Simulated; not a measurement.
# Molecular dynamics of BH₄NO

input.yaml

```yaml
crystal:
  periodic: [false, false, false]
  atoms:
    - { symbol: B, position_ang: [0.054916, 0.067207, 0.001616] }
    - { symbol: O, position_ang: [-0.004392, -0.524959, 1.243782] }
    - { symbol: H, position_ang: [-0.87248, -0.424423, 1.650198] }
    - { symbol: "N", position_ang: [1.258818, 0.004403, -0.714865] }
    - { symbol: H, position_ang: [2.086108, -0.457881, -0.355594] }
    - { symbol: H, position_ang: [1.376256, 0.416969, -1.629392] }
    - { symbol: H, position_ang: [-0.894326, 0.637284, -0.488645] }
basis:
  gaussian: { orbitals: cc-pVDZ }
hamiltonian:
  xc: b3lyp
md:
  timestep: 0.5
  n_steps: 150
  ensemble: nve
  temperature: 1000.0
  initial_velocities: maxwell_boltzmann
  seed: 943670
  masses: [{ species: H, mass: 3.016 }]
```

Launched with:

```bash
$ dft run input.yaml --threads 1 --pin off --max-ram 2048MiB --backend cpu --events-out ev --progress --plain --runs-dir out
```

It starts from a relaxed structure.

Output, in part (one step line in 3, the closing report, with atoms numbered from 0):

```
md step     0: t =     0.00 fs  T =  1000.0 K  F+E_penalty+E_count = -4281.31281657 eV  E_kin = 0.646300 eV  conserved = -4280.66651658 eV  (22 SCF iters)
md step     3: t =     1.50 fs  T =   878.5 K  F+E_penalty+E_count = -4281.23348383 eV  E_kin = 0.567768 eV  conserved = -4280.66571577 eV  (24 SCF iters)
md step     6: t =     3.00 fs  T =   638.2 K  F+E_penalty+E_count = -4281.07728411 eV  E_kin = 0.412467 eV  conserved = -4280.66481734 eV  (25 SCF iters)
md step     9: t =     4.50 fs  T =   462.7 K  F+E_penalty+E_count = -4280.96352406 eV  E_kin = 0.299067 eV  conserved = -4280.66445660 eV  (24 SCF iters)
md step    12: t =     6.00 fs  T =   430.1 K  F+E_penalty+E_count = -4280.94274048 eV  E_kin = 0.278003 eV  conserved = -4280.66473758 eV  (24 SCF iters)
md step    15: t =     7.50 fs  T =   481.5 K  F+E_penalty+E_count = -4280.97665736 eV  E_kin = 0.311173 eV  conserved = -4280.66548391 eV  (24 SCF iters)
md step    18: t =     9.00 fs  T =   469.5 K  F+E_penalty+E_count = -4280.96939277 eV  E_kin = 0.303412 eV  conserved = -4280.66598082 eV  (23 SCF iters)
md step    21: t =    10.50 fs  T =   322.0 K  F+E_penalty+E_count = -4280.87324156 eV  E_kin = 0.208114 eV  conserved = -4280.66512753 eV  (24 SCF iters)
md step    24: t =    12.00 fs  T =   217.6 K  F+E_penalty+E_count = -4280.80478393 eV  E_kin = 0.140650 eV  conserved = -4280.66413408 eV  (24 SCF iters)
md step    27: t =    13.50 fs  T =   329.8 K  F+E_penalty+E_count = -4280.87824707 eV  E_kin = 0.213148 eV  conserved = -4280.66509869 eV  (24 SCF iters)
md step    30: t =    15.00 fs  T =   492.6 K  F+E_penalty+E_count = -4280.98426086 eV  E_kin = 0.318346 eV  conserved = -4280.66591524 eV  (24 SCF iters)
md step    33: t =    16.50 fs  T =   530.3 K  F+E_penalty+E_count = -4281.00837304 eV  E_kin = 0.342746 eV  conserved = -4280.66562712 eV  (25 SCF iters)
md step    36: t =    18.00 fs  T =   475.1 K  F+E_penalty+E_count = -4280.97219288 eV  E_kin = 0.307072 eV  conserved = -4280.66512107 eV  (24 SCF iters)
md step    39: t =    19.50 fs  T =   428.6 K  F+E_penalty+E_count = -4280.94178130 eV  E_kin = 0.276982 eV  conserved = -4280.66479923 eV  (24 SCF iters)
md step    42: t =    21.00 fs  T =   460.1 K  F+E_penalty+E_count = -4280.96216998 eV  E_kin = 0.297362 eV  conserved = -4280.66480807 eV  (23 SCF iters)
md step    45: t =    22.50 fs  T =   564.4 K  F+E_penalty+E_count = -4281.03007931 eV  E_kin = 0.364752 eV  conserved = -4280.66532690 eV  (23 SCF iters)
md step    48: t =    24.00 fs  T =   634.1 K  F+E_penalty+E_count = -4281.07590769 eV  E_kin = 0.409810 eV  conserved = -4280.66609759 eV  (24 SCF iters)
md step    51: t =    25.50 fs  T =   539.8 K  F+E_penalty+E_count = -4281.01469686 eV  E_kin = 0.348897 eV  conserved = -4280.66580021 eV  (23 SCF iters)
md step    54: t =    27.00 fs  T =   373.5 K  F+E_penalty+E_count = -4280.90572409 eV  E_kin = 0.241401 eV  conserved = -4280.66432339 eV  (24 SCF iters)
md step    57: t =    28.50 fs  T =   398.8 K  F+E_penalty+E_count = -4280.92249248 eV  E_kin = 0.257755 eV  conserved = -4280.66473784 eV  (24 SCF iters)
md step    60: t =    30.00 fs  T =   546.3 K  F+E_penalty+E_count = -4281.01916687 eV  E_kin = 0.353077 eV  conserved = -4280.66608943 eV  (24 SCF iters)
md step    63: t =    31.50 fs  T =   554.8 K  F+E_penalty+E_count = -4281.02454521 eV  E_kin = 0.358538 eV  conserved = -4280.66600747 eV  (24 SCF iters)
md step    66: t =    33.00 fs  T =   406.2 K  F+E_penalty+E_count = -4280.92773178 eV  E_kin = 0.262555 eV  conserved = -4280.66517636 eV  (24 SCF iters)
md step    69: t =    34.50 fs  T =   256.3 K  F+E_penalty+E_count = -4280.83018657 eV  E_kin = 0.165650 eV  conserved = -4280.66453681 eV  (25 SCF iters)
md step    72: t =    36.00 fs  T =   237.9 K  F+E_penalty+E_count = -4280.81820411 eV  E_kin = 0.153755 eV  conserved = -4280.66444880 eV  (25 SCF iters)
md step    75: t =    37.50 fs  T =   369.5 K  F+E_penalty+E_count = -4280.90378347 eV  E_kin = 0.238835 eV  conserved = -4280.66494883 eV  (25 SCF iters)
md step    78: t =    39.00 fs  T =   546.4 K  F+E_penalty+E_count = -4281.01885395 eV  E_kin = 0.353121 eV  conserved = -4280.66573247 eV  (23 SCF iters)
md step    81: t =    40.50 fs  T =   615.8 K  F+E_penalty+E_count = -4281.06398978 eV  E_kin = 0.398023 eV  conserved = -4280.66596709 eV  (24 SCF iters)
md step    84: t =    42.00 fs  T =   547.1 K  F+E_penalty+E_count = -4281.01870170 eV  E_kin = 0.353583 eV  conserved = -4280.66511876 eV  (24 SCF iters)
md step    87: t =    43.50 fs  T =   503.4 K  F+E_penalty+E_count = -4280.98988217 eV  E_kin = 0.325333 eV  conserved = -4280.66454942 eV  (24 SCF iters)
md step    90: t =    45.00 fs  T =   591.7 K  F+E_penalty+E_count = -4281.04759391 eV  E_kin = 0.382442 eV  conserved = -4280.66515214 eV  (24 SCF iters)
md step    93: t =    46.50 fs  T =   701.3 K  F+E_penalty+E_count = -4281.11906473 eV  E_kin = 0.453255 eV  conserved = -4280.66580972 eV  (24 SCF iters)
md step    96: t =    48.00 fs  T =   696.4 K  F+E_penalty+E_count = -4281.11581100 eV  E_kin = 0.450062 eV  conserved = -4280.66574920 eV  (24 SCF iters)
md step    99: t =    49.50 fs  T =   582.3 K  F+E_penalty+E_count = -4281.04149999 eV  E_kin = 0.376338 eV  conserved = -4280.66516172 eV  (24 SCF iters)
md step   102: t =    51.00 fs  T =   474.9 K  F+E_penalty+E_count = -4280.97164774 eV  E_kin = 0.306935 eV  conserved = -4280.66471291 eV  (24 SCF iters)
md step   105: t =    52.50 fs  T =   466.1 K  F+E_penalty+E_count = -4280.96608865 eV  E_kin = 0.301253 eV  conserved = -4280.66483584 eV  (24 SCF iters)
md step   108: t =    54.00 fs  T =   531.8 K  F+E_penalty+E_count = -4281.00913929 eV  E_kin = 0.343705 eV  conserved = -4280.66543466 eV  (24 SCF iters)
md step   111: t =    55.50 fs  T =   554.8 K  F+E_penalty+E_count = -4281.02444035 eV  E_kin = 0.358567 eV  conserved = -4280.66587327 eV  (24 SCF iters)
md step   114: t =    57.00 fs  T =   462.8 K  F+E_penalty+E_count = -4280.96447888 eV  E_kin = 0.299121 eV  conserved = -4280.66535776 eV  (25 SCF iters)
md step   117: t =    58.50 fs  T =   366.8 K  F+E_penalty+E_count = -4280.90157927 eV  E_kin = 0.237091 eV  conserved = -4280.66448826 eV  (25 SCF iters)
md step   120: t =    60.00 fs  T =   424.8 K  F+E_penalty+E_count = -4280.93943818 eV  E_kin = 0.274537 eV  conserved = -4280.66490166 eV  (24 SCF iters)
md step   123: t =    61.50 fs  T =   557.1 K  F+E_penalty+E_count = -4281.02595052 eV  E_kin = 0.360042 eV  conserved = -4280.66590835 eV  (24 SCF iters)
md step   126: t =    63.00 fs  T =   566.7 K  F+E_penalty+E_count = -4281.03216191 eV  E_kin = 0.366284 eV  conserved = -4280.66587757 eV  (24 SCF iters)
md step   129: t =    64.50 fs  T =   441.1 K  F+E_penalty+E_count = -4280.95012702 eV  E_kin = 0.285053 eV  conserved = -4280.66507413 eV  (24 SCF iters)
md step   132: t =    66.00 fs  T =   331.0 K  F+E_penalty+E_count = -4280.87836944 eV  E_kin = 0.213907 eV  conserved = -4280.66446244 eV  (24 SCF iters)
md step   135: t =    67.50 fs  T =   362.5 K  F+E_penalty+E_count = -4280.89879302 eV  E_kin = 0.234309 eV  conserved = -4280.66448357 eV  (23 SCF iters)
md step   138: t =    69.00 fs  T =   531.3 K  F+E_penalty+E_count = -4281.00850057 eV  E_kin = 0.343367 eV  conserved = -4280.66513310 eV  (23 SCF iters)
md step   141: t =    70.50 fs  T =   703.0 K  F+E_penalty+E_count = -4281.12031221 eV  E_kin = 0.454348 eV  conserved = -4280.66596428 eV  (23 SCF iters)
md step   144: t =    72.00 fs  T =   719.9 K  F+E_penalty+E_count = -4281.13130349 eV  E_kin = 0.465286 eV  conserved = -4280.66601746 eV  (23 SCF iters)
md step   147: t =    73.50 fs  T =   588.4 K  F+E_penalty+E_count = -4281.04531931 eV  E_kin = 0.380306 eV  conserved = -4280.66501352 eV  (24 SCF iters)
md step   150: t =    75.00 fs  T =   502.9 K  F+E_penalty+E_count = -4280.98958270 eV  E_kin = 0.325019 eV  conserved = -4280.66456342 eV  (22 SCF iters)
Total energy: -4280.98978749 eV, -157.3234729310 hartree
Atom 0 at     0.042334     0.145777     0.000907 Å, force     1.279183    -1.816100     0.600995 eV/Å
Atom 1 at    -0.016885    -0.572908     1.190200 Å, force    -0.081607     0.592645     0.228192 eV/Å
Atom 2 at    -0.792608    -0.424291     1.747843 Å, force     0.003804     0.076047    -0.275592 eV/Å
Atom 3 at     1.283631     0.007754    -0.685419 Å, force    -3.225772     0.861387     1.796511 eV/Å
Atom 4 at     2.117491    -0.295568    -0.304570 Å, force     1.949553    -0.982863     0.980895 eV/Å
Atom 5 at     1.270522     0.198464    -1.621181 Å, force     0.461262     0.800246    -3.063972 eV/Å
Atom 6 at    -0.903717     0.650525    -0.495505 Å, force    -0.386423     0.468639    -0.267030 eV/Å
Dipole moment:     0.012856     0.081699    -0.047067 e Å
```

The run went to its last step. The conserved energy stayed within 0.35 meV per atom of its start (net change 0.28 meV per atom), so the integration is sound. Over the second half the temperature averaged 0.53 of the 1000 K drawn at the start: a run that starts near a minimum puts about half its kinetic energy into the potential. A run of 0.075 ps of so small a system gives no equilibrium averages.

The same pairs are bonded in the first frame and the last. Pairs count as bonded within 1.25 times the sum of covalent radii (0.12 Å more for H–H).

Last frame:

```xyz
7
Properties=species:S:1:pos:R:3
B 0.042 0.146 0.001
O -0.017 -0.573 1.190
H -0.793 -0.424 1.748
N 1.284 0.008 -0.685
H 2.118 -0.296 -0.305
H 1.270 0.199 -1.621
H -0.904 0.650 -0.495
```

The run took 2.7 min on 1 thread of Arm Neoverse V2 (shared host), peak memory 0.1 GiB.
